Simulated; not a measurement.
Input file:

```yaml
crystal:
  periodic: [false, false, false]
  atoms:
    - {symbol: Ga, position_ang: [-0.248834, 0.000000, 0.255910]}
    - {symbol: Li, position_ang: [0.199033, 0.000000, -2.048165]}
    - {symbol: H, position_ang: [0.049801, 0.000000, 1.792255]}
basis:
  gaussian: {orbitals: def2-TZVP, fitting: {mean_field: def2-universal-jkfit}}
magnetization: {spin_polarized: false, initial_magnetization: 3}
hamiltonian: {xc: hf, pseudopotentials: {relativity: none}}
output: {orbitals: {seedname: orbitals}}
```

```sh
$ dft run in.yaml --threads 1 --pin off --events-out ev --progress --plain --max-ram 2393MiB
```

Log:

```
335 factors; integrals over basis functions are off by at most 2.9e0 eV
mean field evaluation 1: about -52548.9915 eV, gradient 6.4e0 eV
mean field evaluation 2: about -52549.7386 eV, gradient 3.8e0 eV
mean field evaluation 4: about -52550.0828 eV, gradient 1.3e0 eV
mean field evaluation 8: about -52550.1467 eV, gradient 8.5e-6 eV
mean field evaluation 16: about -52549.1287 eV, gradient 2.5e0 eV
mean field evaluation 32: about -52534.1519 eV, gradient 1.1e1 eV
mean field -52550.14672790 eV, -1931.1822724814 hartree, gradient 8.5e-6 eV, S^2 3.750000; 0 other end points of the search recorded, 0 dependent functions left out
reference -52550.14672790 eV, -1931.1822724814 hartree; 19, 16 occupied and 49, 52 virtual orbitals, 335 factors
Total energy: -52550.14672790 eV, -1931.1822724814 hartree
```

Ran on 1 thread of Intel Xeon, shared host: 0.66 s wall, 0.21 GiB peak host memory.
